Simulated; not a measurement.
Results of rVV10 (PAW) for rock-salt SrSe.

Settings: plane-wave cutoff 520 eV, 10×10×10 k mesh, Fermi–Dirac smearing 0.01 eV, scalar-relativistic PAW data made under PBE.

Properties against volume:

```json
[
 {"V (Å³/atom)": "29.245", "P (GPa)": "3.10", "direct gap at Γ (eV)": "3.030", "smallest gap on the k mesh (eV)": "2.016"},
 {"V (Å³/atom)": "29.868", "P (GPa)": "1.96", "direct gap at Γ (eV)": "2.923", "smallest gap on the k mesh (eV)": "2.061"},
 {"V (Å³/atom)": "30.490", "P (GPa)": "0.93", "direct gap at Γ (eV)": "2.821", "smallest gap on the k mesh (eV)": "2.103"},
 {"V (Å³/atom)": "31.112", "P (GPa)": "0.00", "direct gap at Γ (eV)": "2.724", "smallest gap on the k mesh (eV)": "2.141"},
 {"V (Å³/atom)": "31.734", "P (GPa)": "-0.83", "direct gap at Γ (eV)": "2.631", "smallest gap on the k mesh (eV)": "2.177"},
 {"V (Å³/atom)": "32.357", "P (GPa)": "-1.58", "direct gap at Γ (eV)": "2.542", "smallest gap on the k mesh (eV)": "2.210"},
 {"V (Å³/atom)": "32.979", "P (GPa)": "-2.26", "direct gap at Γ (eV)": "2.457", "smallest gap on the k mesh (eV)": "2.240"}
]
```

The fundamental gap (2.14 eV at the equilibrium volume, with added k points) lies elsewhere than Γ–Γ.

Spin–orbit coupling is not included.
